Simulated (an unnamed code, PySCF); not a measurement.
This unnamed-code input computes a B3LYP/def2-TZVPD energy:

Unnamed-code input:
```yaml
crystal:
  periodic: [false, false, false]
  atoms:
    - {symbol: N, position_ang: [-0.00000000, -0.00000000, -0.67553048]}
    - {symbol: O, position_ang: [0.00000000, 0.00000000, 0.59108917]}
basis:
  gaussian:
    orbitals: def2-TZVPD
hamiltonian:
  xc: {name: B3LYP}
total_charge: -1
magnetization: {spin_polarized: true, initial_magnetization: 2}
output: {forces: true}
```

Question: Write the same calculation for PySCF and say what it gives.

Answer: 
```python
from pyscf import gto, scf, dft

mol = gto.M(
    atom='''
    N    -0.00000000   -0.00000000   -0.67553048
    O     0.00000000    0.00000000    0.59108917
    ''',
    basis='def2-tzvpd',
    charge=-1,
    spin=2,
    symmetry='C2v',
    verbose=4,
)

mf = dft.UKS(mol, xc='b3lyp').density_fit(auxbasis='def2-universal-jkfit')
mf.grids.level = 3
mf.conv_tol = 1e-9
mf.max_cycle = 100
mf.max_memory = 1500
mf.kernel()
if not mf.converged:
    mf = mf.newton()
    mf.kernel(mf.make_rdm1())
mf.analyze()
```
It gives -129.95462 Eh, and the unnamed code -129.95462 Eh, a difference of 0.00 mEh, from the treatment of integrals and grids.
